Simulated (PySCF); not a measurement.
Geometry:
```json
{"atom": "F1", "x (Å)": "2.526", "y (Å)": "-0.170", "z (Å)": "-0.443"}
{"atom": "C2", "x (Å)": "1.284", "y (Å)": "0.273", "z (Å)": "-0.340"}
{"atom": "C3", "x (Å)": "0.283", "y (Å)": "-0.505", "z (Å)": "0.056"}
{"atom": "C4", "x (Å)": "-1.115", "y (Å)": "-0.001", "z (Å)": "0.173"}
{"atom": "F5", "x (Å)": "-1.569", "y (Å)": "-0.180", "z (Å)": "1.436"}
{"atom": "F6", "x (Å)": "-1.181", "y (Å)": "1.321", "z (Å)": "-0.108"}
{"atom": "H7", "x (Å)": "1.176", "y (Å)": "1.326", "z (Å)": "-0.613"}
{"atom": "H8", "x (Å)": "0.462", "y (Å)": "-1.553", "z (Å)": "0.308"}
{"atom": "H9", "x (Å)": "-1.812", "y (Å)": "-0.526", "z (Å)": "-0.506"}
```

Fast rotation and ring inversion assumed for equivalent nuclei, no relativistic terms, one conformer, no solvent. Coordinates at the PBE0-D3(BJ)/def2-SVP level; GIAO PBE/pcSseg-2 shieldings; PySCF.

Shifts are taken against calculated references (same method and geometry level): TMS for $^{13}$C (179.39 ppm), $^{1}$H (31.18 ppm); $^{19}$F (142.93 ppm) against CFCl3.

```csv
atoms,nucleus,count,δ (ppm)
F5/F6,$^{19}$F,2,-148.0
H8,$^{1}$H,1,5.50
H7,$^{1}$H,1,?
C2,$^{13}$C,1,167.5
H9,$^{1}$H,1,6.62
C3,$^{13}$C,1,?
C4,$^{13}$C,1,123.5
F1,$^{19}$F,1,-128.7
```

**Question.** Fill in the missing shifts.

**Answer.** 
- C3: 114.9 ppm, alkene CH; an sp2 carbon of a C=C bond
- H7: 7.26 ppm, hydrogen on an alkene CH; a vinylic proton, deshielded by the sp2 carbon and the C=C anisotropy

Shifts are as computed, not scaled to solution data. Of 1211 compounds with measured shifts, 218 miss one by over three times the rms of a fit or turn the order of signals round; such compounds aren't used in these exercises. Unscaled 19F shifts against computed CFCl3 carry errors that often reach 10 to 50 ppm.

The PBE/pcSseg-2 NMR shielding run behind this (9 atoms in its input) took 36 s on one thread of Arm Neoverse V1, with a peak memory of 0.75 GiB. The host was shared, so the time is rough.
